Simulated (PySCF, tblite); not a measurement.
# C4H8O: protonation, part 4 of 4

tblite 0.8.0 and PySCF 2.14.0. Atoms count from 0.

### Step 33. Protonation: PBE0-D3(BJ)/ma-def2-TZVP

This step combines the energies above: geometries from PBE0-D3(BJ)/def2-SVP, zero-point and thermal terms from GFN2-xTB.

The job: settings as JSON, then the geometry in Å.

```
{"job": {"kind": "pa", "geom": {"xc": "PBE0", "basis": "def2-SVP", "d3": "d3bj", "grid": 1}, "level": {"xc": "PBE0", "basis": "ma-def2-TZVP", "d3": "d3bj"}}, "charge": 0, "multiplicity": 1}
C     -1.315284     0.466982     0.922048
C     -0.644914    -0.617171     0.091024
C      0.877675    -0.612290     0.209686
C      1.506065     0.618114    -0.384758
O      2.358728     1.283550     0.137136
H     -2.409961     0.432216     0.817649
H     -1.076579     0.353049     1.991145
H     -0.985592     1.474317     0.620726
H     -0.924196    -0.501781    -0.971222
H     -1.021993    -1.607601     0.390990
H      1.215484    -0.700684     1.254040
H      1.293799    -1.472287    -0.347043
H      1.116133     0.885163    -1.406017
```

Output (the driver's rows laid out field by field):

```text
protonation site by site, PBE0-D3(BJ)/ma-def2-TZVP // PBE0-D3(BJ)/def2-SVP

row 1
  formula                 C4H9O
  charge                  1
  multiplicity            1
  smiles                  CCCC=[OH+]
  kept                    yes
  pieces                  1
  point_group             C1
  atom                    4
  element                 O
  electronic              830.27
  enthalpy                807.62
  free_energy             776.0
  share_gas               1.0
```

Run time: 20 s. Hardware: 1 thread of AMD EPYC 7B13, shared host; peak memory 0.65 GiB.

Energy given off on adding a proton (kJ/mol, gas phase, 298 K for the thermal columns):

| site | product | electronic | enthalpy | free energy |
| --- | --- | --- | --- | --- |
| O4 | CCCC=[OH+] | 830.3 | 807.6 | 776.0 |

### Step 34. Single point (C₄H₈O): BLYP-D3(BJ)/def2-TZVP

Geometry: PBE0-D3(BJ)/def2-SVP.

The job, as its differences from that of step 33:

```diff
@@ -1,2 +1,2 @@
-{"job": {"kind": "pa", "geom": {"xc": "PBE0", "basis": "def2-SVP", "d3": "d3bj", "grid": 1}, "level": {"xc": "PBE0", "basis": "ma-def2-TZVP", "d3": "d3bj"}}, "charge": 0, "multiplicity": 1}
+{"job": {"kind": "sp", "xc": "BLYP", "basis": "def2-TZVP", "d3": "d3bj", "grid": 2}, "charge": 0, "multiplicity": 1}
 C     -1.315284     0.466982     0.922048
```

The program printed:

```text
coarse grid: 10392 points
cycle   1  E = -232.2781976223  dE =  3.763e-01  |g| = 9.694e-01  |ddm| = 2.566e+00
cycle   2  E = -230.9595444193  dE =  1.319e+00  |g| = 2.589e+00  |ddm| = 1.449e+01
cycle   3  E = -232.4269171812  dE = -1.467e+00  |g| = 4.280e-01  |ddm| = 1.398e+01
cycle   4  E = -232.4633819744  dE = -3.646e-02  |g| = 1.952e-01  |ddm| = 5.045e-01
cycle   5  E = -232.4718179166  dE = -8.436e-03  |g| = 3.397e-02  |ddm| = 1.599e-01
cycle   6  E = -232.4721146845  dE = -2.968e-04  |g| = 9.394e-03  |ddm| = 4.198e-02
cycle   7  E = -232.4721339661  dE = -1.928e-05  |g| = 2.983e-03  |ddm| = 1.209e-02
cycle   8  E = -232.4721358421  dE = -1.876e-06  |g| = 7.299e-04  |ddm| = 2.350e-03
final grid: 99016 points
cycle   9  E = -232.4650825752  dE = -6.947e-05  |g| = 9.559e-03  |ddm| = 6.676e-02
cycle  10  E = -232.4650110468  dE =  7.153e-05  |g| = 2.044e-02  |ddm| = 1.941e-02
cycle  11  E = -232.4650978407  dE = -8.679e-05  |g| = 5.407e-03  |ddm| = 1.929e-02
cycle  12  E = -232.4651033573  dE = -5.517e-06  |g| = 6.009e-04  |ddm| = 7.097e-03
cycle  13  E = -232.4651034441  dE = -8.686e-08  |g| = 1.643e-04  |ddm| = 6.634e-04
cycle  14  E = -232.4651034503  dE = -6.146e-09  |g| = 5.077e-05  |ddm| = 2.355e-04
converged SCF energy = -232.4651034503
```

Wall time 18 s (1 thread of AMD EPYC 7B13, shared host); peak memory 0.5 GiB.

### Step 35. Single point (C₄H₉O+): BLYP-D3(BJ)/def2-TZVP

Geometry: PBE0-D3(BJ)/def2-SVP.

The job: settings as JSON, then the geometry in Å.

```
{"job": {"kind": "sp", "xc": "BLYP", "basis": "def2-TZVP", "d3": "d3bj", "grid": 2}, "charge": 1, "multiplicity": 1}
C     -1.383427     0.490986     0.826382
C     -0.736170    -0.614883     0.015927
C      0.824795    -0.655766     0.150476
C      1.375806     0.527204    -0.471334
O      1.900250     1.504830     0.125178
H     -2.477791     0.410022     0.758250
H     -1.121982     0.422958     1.894151
H     -1.118389     1.498535     0.465687
H     -1.007397    -0.546414    -1.049677
H     -1.072259    -1.606102     0.355493
H      1.126236    -0.748892     1.206381
H      1.190350    -1.528895    -0.419919
H      1.316990     0.676762    -1.561329
H      1.963709     1.396555     1.096652
```

The program printed:

```text
coarse grid: 11016 points
cycle   1  E = -232.6690067341  dE =  6.378e-01  |g| = 7.514e-01  |ddm| = 2.572e+00
cycle   2  E = -232.2898019220  dE =  3.792e-01  |g| = 1.541e+00  |ddm| = 1.475e+00
cycle   3  E = -232.7771847467  dE = -4.874e-01  |g| = 2.223e-01  |ddm| = 9.667e-01
cycle   4  E = -232.7862910257  dE = -9.106e-03  |g| = 1.045e-01  |ddm| = 1.953e-01
cycle   5  E = -232.7884668844  dE = -2.176e-03  |g| = 3.774e-02  |ddm| = 7.995e-02
cycle   6  E = -232.7887815206  dE = -3.146e-04  |g| = 1.063e-02  |ddm| = 3.094e-02
cycle   7  E = -232.7888079544  dE = -2.643e-05  |g| = 1.895e-03  |ddm| = 8.452e-03
cycle   8  E = -232.7888087995  dE = -8.451e-07  |g| = 5.116e-04  |ddm| = 1.825e-03
final grid: 104392 points
cycle   9  E = -232.7793334233  dE = -8.141e-05  |g| = 9.675e-03  |ddm| = 5.821e-02
cycle  10  E = -232.7792866007  dE =  4.682e-05  |g| = 1.671e-02  |ddm| = 1.673e-02
cycle  11  E = -232.7793530525  dE = -6.645e-05  |g| = 4.240e-03  |ddm| = 1.157e-02
cycle  12  E = -232.7793562957  dE = -3.243e-06  |g| = 6.815e-04  |ddm| = 2.484e-03
cycle  13  E = -232.7793563770  dE = -8.122e-08  |g| = 2.625e-04  |ddm| = 5.228e-04
cycle  14  E = -232.7793563925  dE = -1.556e-08  |g| = 7.383e-05  |ddm| = 1.990e-04
cycle  15  E = -232.7793563939  dE = -1.397e-09  |g| = 1.437e-05  |ddm| = 6.864e-05
converged SCF energy = -232.7793563939
```

Run time: 23 s. Hardware: 1 thread of AMD EPYC 7B13, shared host; peak memory 0.49 GiB.

### Step 36. Protonation: BLYP-D3(BJ)/def2-TZVP

This step combines the energies above: geometries from PBE0-D3(BJ)/def2-SVP, zero-point and thermal terms from GFN2-xTB.

The job: settings as JSON, then the geometry in Å.

```
{"job": {"kind": "pa", "geom": {"xc": "PBE0", "basis": "def2-SVP", "d3": "d3bj", "grid": 1}, "level": {"xc": "BLYP", "basis": "def2-TZVP", "d3": "d3bj"}}, "charge": 0, "multiplicity": 1}
C     -1.315284     0.466982     0.922048
C     -0.644914    -0.617171     0.091024
C      0.877675    -0.612290     0.209686
C      1.506065     0.618114    -0.384758
O      2.358728     1.283550     0.137136
H     -2.409961     0.432216     0.817649
H     -1.076579     0.353049     1.991145
H     -0.985592     1.474317     0.620726
H     -0.924196    -0.501781    -0.971222
H     -1.021993    -1.607601     0.390990
H      1.215484    -0.700684     1.254040
H      1.293799    -1.472287    -0.347043
H      1.116133     0.885163    -1.406017
```

Output (the driver's rows laid out field by field):

```text
protonation site by site, BLYP-D3(BJ)/def2-TZVP // PBE0-D3(BJ)/def2-SVP

row 1
  formula                 C4H9O
  charge                  1
  multiplicity            1
  smiles                  CCCC=[OH+]
  kept                    yes
  pieces                  1
  point_group             C1
  atom                    4
  element                 O
  electronic              825.07
  enthalpy                802.42
  free_energy             770.8
  share_gas               1.0
```

Run time: 41 s. Hardware: 1 thread of AMD EPYC 7B13, shared host; peak memory 0.49 GiB.

Energy given off on adding a proton (kJ/mol, gas phase, 298 K for the thermal columns):

| site | product | electronic | enthalpy | free energy |
| --- | --- | --- | --- | --- |
| O4 | CCCC=[OH+] | 825.1 | 802.4 | 770.8 |

### Step 37. What came out

The summary covers parts 1 to 4.

| quantity | value |
| --- | --- |
| strongest single infrared mode (GFN2-xTB) | 1796 cm⁻¹, 303 km/mol |
| zero-point energy (GFN2-xTB) | 69.7 kcal/mol |
| point group | C1 |
| rotational constants (main isotopes) | 10.38, 2.92, 2.54 GHz |
| potential on the surface of density 0.002 e/bohr³, 1st and 99th percentile | -1.62 V and 1.02 V |
| proton affinity (−ΔH), O4 (PBE0-D3(BJ)/def2-TZVP) | 809.1 kJ/mol |
| proton affinity (−ΔH), O4 (PBE0-D3(BJ)/aug-pcseg-1) | 802.2 kJ/mol |
| proton affinity (−ΔH), O4 (wB97X-D3(BJ)/def2-TZVP) | 808.4 kJ/mol |
| proton affinity (−ΔH), O4 (OPBE/def2-TZVP) | 824.4 kJ/mol |
| proton affinity (−ΔH), O4 (M06-2X/def2-TZVP) | 797.3 kJ/mol |
| proton affinity (−ΔH), O4 (PBE0-D3(BJ)/6-31+G*) | 789.5 kJ/mol |
| proton affinity (−ΔH), O4 (PBE0-D3(BJ)/aug-cc-pVDZ) | 808.6 kJ/mol |
| proton affinity (−ΔH), O4 (PBE0-D3(BJ)/ma-def2-TZVP) | 807.6 kJ/mol |
| proton affinity (−ΔH), O4 (BLYP-D3(BJ)/def2-TZVP) | 802.4 kJ/mol |

What this shows: All 33 modes are real, so the xTB geometry is a minimum. The strongest single mode, at 1796 cm⁻¹, moves mainly C3 and O4. GFN2-xTB is a fitted tight-binding method: band positions and strengths are rough. Its intensities can rank the bands wrongly. Over 3 steps the energy fell by 0.034 eV; of the close pairs, C3–H12 changed most, 1.110 to 1.125 Å (PBE0/def2-SVP). By nearest atom (PBE0/def2-TZVP), the HOMO sits on O4 62 %; H12 15 % and the LUMO on C3 41 %; O4 30 %. The proton affinity (−ΔH) at O4 is 809.1 kJ/mol at PBE0-D3(BJ)/def2-TZVP; zero-point and thermal terms move it by -22.6 kJ/mol from the electronic value.
